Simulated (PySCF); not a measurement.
Vertical excitations of a molecule C4H4N2 from TDDFT-ωB97X/def2-SVPD run with PySCF 2.14.0, as energy in eV (oscillator strength): 4.23 (0.006), 5.03 (0.000), 5.49 (0.119), 5.97 (0.000), 6.67 (0.090), 6.99 (0.000), 7.87 (0.000), 8.01 (0.432). Two of these eight roots did not reach the solver's convergence threshold. Lowest triplet (TDA): 3.56 eV. Geometry: PBE0-D3(BJ)/def2-SVP. Other conformers were not sampled.

### Question
Identify the compound among the candidates.
A) c1cnccn1
B) N#CC1=NCC1
C) C=C1N=CC=N1
D) C=C/N=C\C#N

### Answer
A, c1cnccn1
